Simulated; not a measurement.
The gradient vanishes at this geometry of [methane]+.

```xyz
5

C      0.1917     0.1088    -0.0357
H     -0.8382    -0.3585    -0.4000
H      0.1739     1.1891     0.0620
H     -0.5877    -0.4506     0.6654
H      1.0602    -0.4888    -0.2919
```
Charge +1, spin multiplicity 2.

**Question.** Minimum or saddle, according to frozen-core CCSD(T)/def2-TZVP, unrestricted?

**Answer.** Minimum. Modes (cm⁻¹): 475, 894, 1188, 1308, 1576, 2280, 2566, 3158, 3302. No other multiplicity that converged ends lower. At this point <S²> of the reference = 0.76.
